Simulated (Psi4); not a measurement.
# CH6B− ([BMeH3]-): a chain of runs

Aim: a structure relaxation (SVWN-RPA/6-31G*), then vibrational wavenumbers, then a single-point energy (MP2/cc-pVTZ), then the vertical excitations (TD-SVWN-RPA/6-31G*) of CH6B− ([BMeH3]-). 

The results are computed with Psi4 1.11.

**1. The molecule**

The species is CH6B− (8 atoms), meant as a singlet with charge -1. As SMILES, `[H][B-]([H])([H])C`. The shape is that of a GFN2-xTB optimisation. The run starts from this shape.

Bond lengths: B1–C2 1.649 Å, C2–H3 1.096 Å, C2–H4 1.096 Å, C2–H5 1.096 Å, B1–H6 1.231 Å, B1–H7 1.231 Å, B1–H8 1.232 Å. Some angles: B1–C2–H3 112.2°, B1–C2–H4 112.2°, B1–C2–H5 112.2°, C2–B1–H6 110.2°, C2–B1–H7 110.2°, C2–B1–H8 110.2°, H3–C2–H4 106.6°, H3–C2–H5 106.6°, H4–C2–H5 106.6°, H6–B1–H7 108.7°.

**2. A structure relaxation at SVWN-RPA/6-31G(d) (density fitting, Cartesian functions) (run 1)**

The input, ch6b.py:

```python
import psi4

psi4.set_memory(1600000000)
psi4.set_num_threads(1)
psi4.core.set_output_file('output.dat', False)

molecule = psi4.geometry("""
-1 1
B     -0.002120     0.003030    -0.820260
C      0.002160    -0.002850     0.828840
H     -1.010180     0.041900     1.245300
H      0.550190     0.849940     1.244930
H      0.469650    -0.905360     1.238890
H      1.151450    -0.035240    -1.249110
H     -0.546150     1.024230    -1.240270
H     -0.615010    -0.975650    -1.248310
""")

psi4.set_options(dict(basis='6-31G*', reference='rks', geom_maxiter=60))

energy_value = psi4.optimize("svwn", molecule=molecule)
print(f'total energy {energy_value:.8f} hartree = {energy_value * 27.211386:.5f} eV')
print(molecule.to_string(dtype='xyz', units='Angstrom'))
```

Command:

```console
$ python ch6b.py
```

output.dat:

```text
gradient() will perform analytic gradient computation.

   => Loading Basis Set <=

    Name: 6-31G*
    Role: ORBITAL
    Keyword: BASIS

         ---------------------------------------------------------
                                   SCF
                              RKS Reference
                        1 Threads,   1525 MiB Core
         ---------------------------------------------------------

  ==> Geometry <==

    Molecular point group: c1
    Full point group: C1

    Geometry (in Angstrom), charge = -1, multiplicity = 1:

       Center              X                  Y                   Z               Mass
    ------------   -----------------  -----------------  -----------------  -----------------
         B           -0.002207068390     0.003065214905    -0.851473592654    11.009305360000
         C            0.002072931610    -0.002814785095     0.797626407346    12.000000000000
         H           -1.010267068390     0.041935214905     1.214086407346     1.007825032230
[... 4 lines of this table left out ...]
         H           -0.615097068390    -0.975614785095    -1.279523592654     1.007825032230

  Running in c1 symmetry.

  Rotational constants: A =      2.35854  B =      0.59022  C =      0.59021 [cm^-1]
  Rotational constants: A =  70707.14800  B =  17694.29943  C =  17694.00695 [MHz]
  Nuclear repulsion =   35.575081270040862

  Charge       = -1
  Multiplicity = 1
  Electrons    = 18
  Nalpha       = 9
  Nbeta        = 9

  ==> Algorithm <==

  SCF Algorithm Type is DF.
  DIIS enabled.
  MOM disabled.
  Fractional occupation disabled.
  Guess Type is SAD.
  Energy threshold   = 1.00e-08
  Density threshold  = 1.00e-08
  Integral threshold = 1.00e-12

  ==> Primary Basis <==

  Basis Set: 6-31G*
    Blend: 6-31G*
    Number of shells: 24
    Number of basis functions: 42
    Number of Cartesian functions: 42
    Spherical Harmonics?: false
    Max angular momentum: 2

  ==> DFT Potential <==

   => LibXC <=

    Version 7.1.2

   => Composite Functional: SVWN <=

    Slater exchange
    Vosko, Wilk & Nusair (VWN5_RPA)

    Deriv               =              1
    GGA                 =          FALSE
    Meta                =          FALSE

    Exchange Hybrid     =          FALSE
    MP2 Hybrid          =          FALSE

   => Exchange Functionals <=

    1.0000         XC_LDA_X

   => Correlation Functionals <=

    1.0000   XC_LDA_C_VWN_RPA

   => LibXC Density Thresholds  <==

    XC_LDA_C_VWN_RPA:  1.00E-15
    XC_LDA_X:  1.00E-15

   => Molecular Quadrature <=

    Radial Scheme          =       TREUTLER
    Pruning Scheme         =           NONE
    Nuclear Scheme         =       TREUTLER

    Blocking Scheme        =         OCTREE
    BS radius alpha        =              1
    Pruning alpha          =              1
    Radial Points          =             75
    Spherical Points       =            302
    Total Points           =         172920
    Total Blocks           =           1351
    Max Points             =            256
    Max Functions          =             42
    Weights Tolerance      =       1.00E-15

   => Loading Basis Set <=

    Name: (6-31G* AUX)
    Role: JKFIT
    Keyword: DF_BASIS_SCF

  ==> Integral Setup <==

  DFHelper Memory: AOs need 0.005 GiB; user supplied 1.066 GiB.
  SCF_SUBTYPE=INCORE selected. In-core MEM_DF algorithm will be used.
  Using in-core AOs.

  ==> MemDFJK: Density-Fitted J/K Matrices <==

    J tasked:                   Yes
    K tasked:                    No
    wK tasked:                   No
    Memory [MiB]:              1092
    Algorithm:                 Core
    Schwarz Cutoff:           1E-12
    Mask sparsity (%):       0.0000
    Fitting Condition:        1E-10

   => Auxiliary Basis Set <=

  Basis Set: (6-31G* AUX)
    Blend: CC-PVDZ-JKFIT
    Number of shells: 102
    Number of basis functions: 312
    Number of Cartesian functions: 312
    Spherical Harmonics?: false
    Max angular momentum: 3

  Cached 100.0% of DFT collocation blocks in 0.051 [GiB].

  Minimum eigenvalue in the overlap matrix is 7.6318793624E-03.
  Reciprocal condition number of the overlap matrix is 1.1991853687E-03.
    Using symmetric orthogonalization.

  ==> Pre-Iterations <==

  SCF Guess: Superposition of Atomic Densities via on-the-fly atomic UHF (no occupation information).

   -------------------------
    Irrep   Nso     Nmo
   -------------------------
     A         42      42
   -------------------------
    Total      42      42
   -------------------------

  ==> Iterations <==

                           Total Energy        Delta E     RMS |[F,P]|

   @DF-RKS iter SAD:   -65.58428293549606   -6.55843e+01   0.00000e+00
   @DF-RKS iter   1:   -65.66625311836178   -8.19702e-02   2.18929e-02 DIIS/ADIIS
   @DF-RKS iter   2:   -65.17664404832178    4.89609e-01   2.86358e-02 DIIS/ADIIS
   @DF-RKS iter   3:   -66.17091908717654   -9.94275e-01   2.13974e-03 DIIS/ADIIS
   @DF-RKS iter   4:   -66.17334962007726   -2.43053e-03   1.66064e-03 DIIS/ADIIS
   @DF-RKS iter   5:   -66.17622531894180   -2.87570e-03   1.41216e-04 DIIS/ADIIS
   @DF-RKS iter   6:   -66.17624942289055   -2.41039e-05   2.17645e-05 DIIS
   @DF-RKS iter   7:   -66.17625001076199   -5.87871e-07   1.53899e-06 DIIS
   @DF-RKS iter   8:   -66.17625001291161   -2.14962e-09   3.55633e-07 DIIS
   @DF-RKS iter   9:   -66.17625001306136   -1.49754e-10   2.66060e-08 DIIS
   @DF-RKS iter  10:   -66.17625001306210   -7.38964e-13   4.85805e-09 DIIS
  Energy and wave function converged.

  ==> Post-Iterations <==

   Electrons on quadrature grid:
      Ntotal   =   17.9999940877 ; deviation = -5.912e-06

    Orbital Energies [Eh]
    ---------------------

[... 20 lines left out ...]
  @DF-RKS Final Energy:   -66.17625001306210
[... 4 lines left out ...]
    One-Electron Energy =                -162.3817384639721695
[... 1 line left out ...]
    DFT Exchange-Correlation Energy =     -11.5213418028873065
[... 1 line left out ...]
    VV10 Nonlocal Energy =                  0.0000000000000000
[... 15 lines left out ...]
 Dipole X            :          0.0016723            0.0015682            0.0032405
[... 1 line left out ...]
 Dipole Z            :          0.7365618            0.6284075            1.3649693
[... 121 lines left out ...]
	                                 ==> Convergence Check <==
[... 6 lines left out ...]
	   Step    Total Energy     Delta E     Max Force     RMS Force      Max Disp      RMS Disp   ~
[... 82 lines left out ...]
    Weights Tolerance      =       1.00E-15
[... 41 lines left out ...]
   @DF-RKS iter   0:   -66.17048249698989   -6.61705e+01   9.28094e-04
[... 1 line left out ...]
   @DF-RKS iter   2:   -66.17693529582517    6.47214e-05   3.41666e-04 DIIS/ADIIS
[... 1 line left out ...]
   @DF-RKS iter   4:   -66.17704663381336   -7.05120e-07   5.92597e-06 DIIS
[... 1 line left out ...]
   @DF-RKS iter   6:   -66.17704667588443   -1.19783e-09   4.78637e-08 DIIS
[... 1 line left out ...]
   @DF-RKS iter   8:   -66.17704667588769   -3.12639e-13   2.37690e-09 DIIS
[... 7 lines left out ...]
    Final Occupation by Irrep:
[... 9 lines left out ...]
    Nuclear Repulsion Energy =             35.4453783944378031
[... 1 line left out ...]
    Two-Electron Energy =                  71.9990729971576968
[... 1 line left out ...]
    Empirical Dispersion Energy =           0.0000000000000000
[... 1 line left out ...]
    Total Energy =                        -66.1770466758876950
[... 15 lines left out ...]
 Dipole Y            :         -0.0024195           -0.0024837           -0.0049032
[... 43 lines left out ...]
    Weights Tolerance      =       1.00E-15
[... 49 lines left out ...]
	Measures of convergence in internal coordinates in au.
[... 6 lines left out ...]
	  Convergence Criteria     1.00e-06 *    3.00e-04 *             o    1.20e-03 *             o
[... 89 lines left out ...]
                           Total Energy        Delta E     RMS |[F,P]|
[... 2 lines left out ...]
   @DF-RKS iter   1:   -66.17710714224557   -5.10839e-04   7.92581e-05 DIIS
[... 1 line left out ...]
   @DF-RKS iter   3:   -66.17711329483647   -1.50943e-05   8.66437e-06 DIIS
[... 1 line left out ...]
   @DF-RKS iter   5:   -66.17711336493595   -5.28705e-09   1.75409e-07 DIIS
[... 1 line left out ...]
   @DF-RKS iter   7:   -66.17711336497018   -1.70530e-13   2.79279e-09 DIIS
[... 7 lines left out ...]
    Final Occupation by Irrep:
[... 9 lines left out ...]
    Nuclear Repulsion Energy =             35.4491585921083114
[... 1 line left out ...]
    Two-Electron Energy =                  71.9970377542068007
[... 1 line left out ...]
    Empirical Dispersion Energy =           0.0000000000000000
[... 1 line left out ...]
    Total Energy =                        -66.1771133649701824
[... 15 lines left out ...]
 Dipole Y            :         -0.0027356           -0.0023035           -0.0050392
[... 43 lines left out ...]
    Weights Tolerance      =       1.00E-15
[... 49 lines left out ...]
	Measures of convergence in internal coordinates in au.
[... 6 lines left out ...]
	  Convergence Criteria     1.00e-06 *    3.00e-04 *             o    1.20e-03 *             o
[... 100 lines left out ...]
                           Total Energy        Delta E     RMS |[F,P]|
[... 2 lines left out ...]
   @DF-RKS iter   1:   -66.17711658665986    1.88663e-04   2.03918e-05 DIIS
[... 1 line left out ...]
   @DF-RKS iter   3:   -66.17711701919748   -1.00715e-06   2.25144e-06 DIIS
[... 1 line left out ...]
   @DF-RKS iter   5:   -66.17711702441869   -6.65239e-10   7.39594e-08 DIIS
[... 1 line left out ...]
  Energy and wave function converged.
[... 15 lines left out ...]
    Virtual:

      10A      0.265112    11A      0.318195    12A      0.318198
      13A      0.370928    14A      0.370938    15A      0.381746
      16A      0.409980    17A      0.626509    18A      0.626516
[... 7 lines of this table left out ...]
      40A      2.536613    41A      3.721091    42A      4.379851

    Final Occupation by Irrep:
              A
    DOCC [     9 ]
    NA   [     9 ]
    NB   [     9 ]

  @DF-RKS Final Energy:   -66.17711702442621

   => Energetics <=

    Nuclear Repulsion Energy =             35.4570814935521739
    One-Electron Energy =                -162.1398214454618767
    Two-Electron Energy =                  72.0042303410793636
    DFT Exchange-Correlation Energy =     -11.4986074135958773
    Empirical Dispersion Energy =           0.0000000000000000
    VV10 Nonlocal Energy =                  0.0000000000000000
    Total Energy =                        -66.1771170244262095

Computation Completed

Properties will be evaluated at   0.000000,   0.000000,   0.000000 [a0]

Properties computed using the SCF density matrix

 Multipole Moments:

 ------------------------------------------------------------------------------------
     Multipole            Electronic (a.u.)      Nuclear  (a.u.)        Total (a.u.)
 ------------------------------------------------------------------------------------

 L = 1.  Multiply by 2.5417464519 to convert [e a0] to [Debye]
 Dipole X            :          0.0019407            0.0015763            0.0035170
 Dipole Y            :         -0.0027632           -0.0022927           -0.0050559
 Dipole Z            :          0.7431410            0.6352519            1.3783929
 Magnitude           :                                                    1.3784066

 ------------------------------------------------------------------------------------

	total time  =          1 seconds =       0.02 minutes

         ------------------------------------------------------------
                                   SCF GRAD
         ------------------------------------------------------------

  ==> Geometry <==

    Molecular point group: c1
    Full point group: C1

    Geometry (in Angstrom), charge = -1, multiplicity = 1:

       Center              X                  Y                   Z               Mass
    ------------   -----------------  -----------------  -----------------  -----------------
         B           -0.002139464339     0.003077615070    -0.840931252873    11.009305360000
         C            0.002004407945    -0.002881070343     0.786440563187    12.000000000000
         H           -1.019223636502     0.035683322940     1.225996097371     1.007825032230
[... 4 lines of this table left out ...]
         H           -0.625758458384    -0.981513104438    -1.284565191685     1.007825032230

  Nuclear repulsion =   35.457081493552174

   => Molecular Quadrature <=

    Radial Scheme          =       TREUTLER
    Pruning Scheme         =           NONE
    Nuclear Scheme         =       TREUTLER

    Blocking Scheme        =         OCTREE
    BS radius alpha        =              1
    Pruning alpha          =              1
    Radial Points          =             75
    Spherical Points       =            302
    Total Points           =         172972
    Total Blocks           =           1337
    Max Points             =            256
    Max Functions          =             42
    Weights Tolerance      =       1.00E-15

  -Total Gradient:
     Atom            X                  Y                   Z
    ------   -----------------  -----------------  -----------------
       1        0.000001805438    -0.000002857327    -0.000014905390
       2        0.000004569445    -0.000003995426     0.000186661538
       3       -0.000036568206     0.000001682596    -0.000052541415
[... 4 lines of this table left out ...]
       8       -0.000046188321    -0.000074570761    -0.000005172007

	total time  =          0 seconds =       0.00 minutes

    			-----------------------------------------

    			 OPTKING 3.0: for geometry optimizations

    			        with contributions from

    			-----------------------------------------

	                            ===> Fragment 1 <==

	 Z (Atomic Numbers)          Masses                          Geom
	       5.000000            11.009305         -0.00404300  0.00581585 -1.58912976
	       6.000000            12.000000          0.00378778 -0.00544443  1.48615728
	       1.000000             1.007825         -1.92605353  0.06743171  2.31679685
[... 4 lines of this table left out ...]
	       1.000000             1.007825         -1.18251211 -1.85479096 -2.42747640

	 - Coordinate -           - BOHR/RAD -       - ANG/DEG -
	 R(1,2)           =         3.075318           1.627388
	 R(1,6)           =         2.356583           1.247050
	 R(1,7)           =         2.356596           1.247057
[... 24 lines of this table left out ...]
	 D(5,2,1,8)       =         1.047370          60.009899

	        --- Internal Coordinate Step in ANG or DEG, aJ/ANG or AJ/DEG ---
	-------------------------------------------------------------------------------
	           Coordinate      Previous         Force          Change          New
	           ----------      --------        ------          ------        ------
	               R(1,2)       1.62739       -0.00023       -0.00019       1.62719
	               R(1,6)       1.24705       -0.00069       -0.00020       1.24685
	               R(1,7)       1.24706       -0.00070       -0.00020       1.24686
[... 24 lines of this table left out ...]
	           D(5,2,1,8)      60.00990       -0.00000       -0.01288      59.99702
	-------------------------------------------------------------------------------

	                                 ==> Convergence Check <==

	Measures of convergence in internal coordinates in au.

	Criteria marked as inactive (o), active & met (*), and active & unmet ( ).

	----------------------------------------------------------------------------------------------
	   Step    Total Energy     Delta E     Max Force     RMS Force      Max Disp      RMS Disp
	----------------------------------------------------------------------------------------------
	  Convergence Criteria     1.00e-06 *    3.00e-04 *             o    1.20e-03 *             o
	----------------------------------------------------------------------------------------------
	     4     -66.17711702   -3.66e-06      8.54e-05 *    4.26e-05 o    6.77e-04 *    3.79e-04 o  ~
	----------------------------------------------------------------------------------------------

Next Geometry in Ang
	Fragment 1 (Ang)

	    B  -0.0021459650   0.0030826451  -0.8409506847
	    C   0.0019987959  -0.0028777446   0.7862277536
	    H  -1.0189698527   0.0357990410   1.2263980993
[... 4 lines of this table left out ...]
	    H  -0.6254925697  -0.9812973919  -1.2848818508

    Final optimized geometry and variables:
    Molecular point group: c1
    Full point group: C1

    Geometry (in Angstrom), charge = -1, multiplicity = 1:

    B           -0.002139464339     0.003077615070    -0.840931252873
    C            0.002004407945    -0.002881070343     0.786440563187
    H           -1.019223636502     0.035683322940     1.225996097371
[... 4 lines of this table left out ...]
    H           -0.625758458384    -0.981513104438    -1.284565191685

[set-up sections that repeat, and orbital energies of the middle runs, are left out above]
```

On the terminal:

```text
Some dependencies such as QCElemental have not yet finished migration to pydantic v2. If issues are encountered please downgrade pydantic or upgrade QCElemental as appropriate
Optimizer: Optimization complete!
total energy -66.17711702 hartree = -1800.77108 eV
8
-1 1 BCH6
B                    -0.002139464339     0.003077615070    -0.840931252873
C                     0.002004407945    -0.002881070343     0.786440563187
H                    -1.019223636502     0.035683322940     1.225996097371
H                     0.549043415908     0.860815347085     1.225042994680
H                     0.479485626669    -0.909912522774     1.218747122087
H                     1.162059556163    -0.041285697195    -1.285685525095
H                    -0.546101509540     1.036897733652    -1.277361809339
H                    -0.625758458384    -0.981513104438    -1.284565191685
```

It took 9 s on 1 thread of Intel Xeon Platinum 8488C (Sapphire Rapids), shared host; peak memory 0.3 GiB.

Step by step:

| step | energy from the first frame kept (eV) | largest force (eV/Å) |
| --- | --- | --- |
| 0 | 0.0000 | 0.9663 |
| 1 | -0.0217 | 0.2851 |
| 2 | -0.0235 | 0.0641 |
| 3 | -0.0236 | 0.0096 |

After the run. Bond lengths: B1–C2 1.627 Å, C2–H3 1.112 Å, C2–H4 1.112 Å, C2–H5 1.112 Å, B1–H6 1.247 Å, B1–H7 1.247 Å, B1–H8 1.247 Å. Some angles: B1–C2–H3 113.1°, B1–C2–H4 113.1°, B1–C2–H5 113.1°, C2–B1–H6 110.7°, C2–B1–H7 110.7°, C2–B1–H8 110.7°, H3–C2–H4 105.6°, H3–C2–H5 105.6°, H4–C2–H5 105.6°, H6–B1–H7 108.2°.

[end of part 1 of 2]
